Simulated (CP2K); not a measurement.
**BSiH5F− (SMILES [BH3-][SiH2]F): an attempt with CP2K**

Aim: energy and forces of BSiH5F−.

Program for the calculation: CP2K 2026.2.

## (1) The molecule

BSiH5F−: 8 atoms, total charge -1, spin state singlet. SMILES: `[BH3-][SiH2]F`. Geometry: relaxed at GFN2-xTB.

Bond lengths: B1–Si2 1.959 Å, Si2–F3 1.676 Å, B1–H4 1.229 Å, B1–H5 1.225 Å, B1–H6 1.225 Å, Si2–H7 1.499 Å, Si2–H8 1.499 Å. Some angles: B1–Si2–F3 117.8°, B1–Si2–H7 122.1°, B1–Si2–H8 122.1°, F3–Si2–H7 95.2°, F3–Si2–H8 95.2°, Si2–B1–H4 109.4°, Si2–B1–H5 111.8°, Si2–B1–H6 111.9°, H7–Si2–H8 98.2°, H4–B1–H5 107.7°.

## (2) The run

qs.inp

```
&GLOBAL
   PROJECT qs
   RUN_TYPE ENERGY_FORCE
   PRINT_LEVEL MEDIUM
&END GLOBAL

&FORCE_EVAL
   METHOD QUICKSTEP
   &DFT
      CHARGE -1
      MULTIPLICITY 1
      &QS
         METHOD PM6
         EPS_DEFAULT 1.0E-10
         &SE
            &COULOMB
               CUTOFF [angstrom] 50
               RC_RANGE [angstrom] 0
            &END COULOMB
            &EXCHANGE
               CUTOFF [angstrom] 50
               RC_RANGE [angstrom] 0
            &END EXCHANGE
         &END SE
      &END QS
      &POISSON
         PERIODIC NONE
         POISSON_SOLVER ANALYTIC
      &END POISSON
      &SCF
         SCF_GUESS ATOMIC
         EPS_SCF 1.0E-06
         MAX_SCF 100
         ADDED_MOS 2
         &DIAGONALIZATION
            ALGORITHM STANDARD
         &END DIAGONALIZATION
         &MIXING
            METHOD DIRECT_P_MIXING
            ALPHA 0.4
         &END MIXING
      &PRINT
         &MOMENTS
            PERIODIC F
            REFERENCE COM
            MAX_MOMENT 1
         &END MOMENTS
         &MO ON
            ENERGIES T
            OCCUPATION_NUMBERS T
            NDIGITS 6
            &EACH
               QS_SCF 0
            &END EACH
            ADD_LAST NUMERIC
         &END MO
         &HIRSHFELD OFF
         &END HIRSHFELD
      &END PRINT
   &END DFT
   &SUBSYS
      &CELL
         ABC [angstrom] 20 19.7 19.3
         PERIODIC NONE
      &END CELL
      &COORD
         UNIT bohr
         B     -1.3998524     1.3655350    -0.7685894
         Si     0.9787270    -1.1171683     0.6043155
         F      4.0404234    -0.3163213     0.7351791
         H     -3.5503608     0.4889855    -0.7073056
         H     -0.9186715     1.8912757    -2.9702715
         H     -1.4054082     3.3277321     0.4583720
         H      0.8339361    -2.0155063     3.2860826
         H      1.4212063    -3.6245325    -0.6377826
      &END COORD
      &TOPOLOGY
         &CENTER_COORDINATES
         &END CENTER_COORDINATES
      &END TOPOLOGY
   &END SUBSYS
   &PRINT
      &FORCES ON
      &END FORCES
   &END PRINT
&END FORCE_EVAL
```

On the command line:

```bash
$ OMP_NUM_THREADS=1 cp2k.psmp -i qs.inp -o qs.out
```

Log:

```text
Possible matches for unknown subsection

 MOMENTS

   subsection MOMENTS in section %__ROOT__%FORCE_EVAL%DFT%ENERGY_CORRECTION%PRINT score:  110
   subsection MOMENTS in section %__ROOT__%FORCE_EVAL%DFT%REAL_TIME_PROPAGATION%PRINT score:  110
   subsection MOMENTS in section %__ROOT__%FORCE_EVAL%DFT%PRINT score:  110
   subsection MOMENTS_FT in section %__ROOT__%FORCE_EVAL%DFT%REAL_TIME_PROPAGATION%PRINT score:  107
   enum SILENT in section %__ROOT__%GLOBAL%PRINT for keyword _SECTION_PARAMETERS_ score:  106

 *******************************************************************************
 *   ___                                                                       *
 *  /   \                                                                      *
 * [ABORT]                                                                     *
 *  \___/               unknown subsection MOMENTS of section PRINT            *
 *    |                                                                        *
 *  O/|                                                                        *
 * /| |                                                                        *
 * / \                                               input/input_parsing.F:192 *
 *******************************************************************************

 ===== Routine Calling Stack =====

            6 section_vals_parse
            5 section_vals_parse
            4 section_vals_parse
            3 section_vals_parse
            2 section_vals_parse
            1 read_input
```

Run time: 0.95 s. Hardware: 1 thread of Intel Xeon 6975P-C (Granite Rapids), shared host; peak memory 0.16 GiB.

## (3) Reading the log

The input was rejected.

The telling line is `\___/               unknown subsection MOMENTS of section PRINT`. Cause: a section of the input isn't closed.
